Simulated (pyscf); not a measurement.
Homolytic dissociation enthalpies at 298 K of Al–C, C–Ga, C–In bonds in 8 gas-phase molecules, in kcal/mol. PySCF, gas phase, ωB97X-D3(BJ)/def2-SVP geometries. MP2 and CC: frozen core, UHF for open shells. ΔMP2 is the change of the MP2 total energy from the triple- to the quadruple-zeta basis. Both columns use the same structures and thermal terms. Rows were drawn at random from the closed-shell molecules with such a bond whose radicals are computed, keep their shape and have no isomer in the data more than 5 kcal/mol lower.

```tsv
row	molecule	radicals	PBE/def2-TZVP	CCSD(T)/def2-TZVPP + ΔMP2(QZVPP)
1	H₃C–GaH–CH₃	CH₃• + [H₃C–GaH]•	73.1	78.0
2	F–CH₂–Al(F)–F	•H₂C–F + [F–Al–F]•	69.7	74.7
3	H₃C–Al(OH)–OH	CH₃• + [HO–Al–OH]•	79.5	?
4	H₃C–InH–OH	CH₃• + [HO–InH]•	59.1	64.2
5	H₃C–In(F)–F	CH₃• + [F–In–F]•	59.7	65.6
6	H₃C–Al(CH₃)–CH₃	CH₃• + [H₃C–Al–CH₃]•	78.4	82.5
7	H₃C–AlH–OH	CH₃• + [HO–AlH]•	78.5	82.6
8	H₃C–GaH₂	CH₃• + GaH₂•	73.6	77.9
```

### Question
Fit a line that carries the PBE values to the last column and predict row 3.

### Answer
In the 7 complete rows the last column lies 4.1 to 5.9 kcal/mol from PBE (mean 4.8, median 4.9). Least squares gives y = 9.7 + 0.93·x with residuals of 0.3 kcal/mol (root mean square). For row 3: 9.7 + 0.93 × 79.5 = 83.6 kcal/mol, an extrapolation. The computed value is 83.7 kcal/mol, 0.1 over the line. The CCSD(T) − MP2 part came from the unnamed code, without density fitting, on the same reference. The frozen core takes in all inner shells of Al, but leaves the outer d shells of Ga and In correlated in the MP2 and CC values. def2-TZVPP describes these d shells poorly, which can shift differences by a few kcal/mol in the Ga and In rows. Elements up to Kr have no core potential and no relativistic terms here. Elements past Kr carry the def2 core potentials, without spin-orbit coupling.
